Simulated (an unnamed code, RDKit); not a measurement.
Molecule: aziridine, C₂H₅N (charge 0, singlet). SMILES: C1NC1

Atoms: C1, N2, C3, H4, H5, H6, H7, H8. Bonds: C1-N2, C1-C3, C1-H5, C1-H7, N2-C3, N2-H4, C3-H6, C3-H8.

Optimised bond lengths (Å) and angles (degrees) at several levels: MMFF94 with RDKit; UFF with RDKit; B3LYP-D3(BJ)/def2-TZVP with the unnamed code; PBE0/def2-TZVP with the unnamed code; wB97X-V/def2-TZVP with the unnamed code.

| coordinate | MMFF94 | UFF | B3LYP-D3(BJ)/def2-TZVP | PBE0/def2-TZVP | wB97X-V/def2-TZVP |
|---|---|---|---|---|---|
| C1-N2 | 1.459 | 1.475 | 1.469 | 1.458 | 1.464 |
| C1-C3 | 1.503 | 1.456 | 1.479 | 1.474 | 1.478 |
| C1-H5 | 1.083 | 1.110 | 1.083 | 1.084 | 1.085 |
| C1-H7 | 1.082 | 1.112 | 1.084 | 1.085 | 1.086 |
| N2-C3 | 1.459 | 1.475 | 1.469 | 1.458 | 1.464 |
| N2-H4 | 1.022 | 1.047 | 1.014 | 1.013 | 1.014 |
| N2-C1-C3 | 59.0 | 60.4 | 59.8 | 59.6 | 59.7 |
| N2-C1-H5 | 116.0 | 111.8 | 114.8 | 114.9 | 114.8 |
